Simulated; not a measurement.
One start relaxed at several levels (unnamed code in def2-TZVP; correlated levels with the program's default frozen cores; PBE unrestricted, r2SCAN unrestricted, B3LYP (VWN5) unrestricted, PBE0 unrestricted, CCSD(T) unrestricted): ammonia, multiplicity 1.

```xyz
4

N      0.0194     0.0078     0.2348
H     -0.5961    -0.7799    -0.0801
H     -0.3429     0.8962    -0.0604
H      0.9196    -0.1242    -0.0942
```
Charge 0, spin multiplicity 1.

CCSD(T) started from a stationary point reached with PBE0/def2-TZVP. Bonds are judged by distance (1.2 times the sum of covalent radii, 1.32 for bridging hydrogen, 1.5 where pieces are held stiffly; atoms across a flat four-ring of two O, N, S or halogen bridges, and doubly bridged s-block atoms, are not joined).

```tsv
level	first stationary point	lowering from it (kcal/mol)	final structure	point group	N–H bonds (Å)	lowest mode (cm⁻¹)	rough cost (core-s, shared machine)
PBE	minimum	0.0	same bonds	C3v	1.022	1021	10
r2SCAN	minimum	0.0	same bonds	C3v	1.014	1037	20
B3LYP (VWN5)	minimum	0.0	same bonds	C3v	1.014	1026	9
PBE0	minimum	0.0	same bonds	C3v	1.013	1031	10
CCSD(T)	minimum	0.0	same bonds	C3v	1.016	1079	90 (from a pre-relaxed start)
```

No other multiplicity that converged ends lower.
PBE, r2SCAN, B3LYP (VWN5), PBE0: At the end point <S²> = 0.00.
CCSD(T): At the end point <S²> of the reference = 0.00.
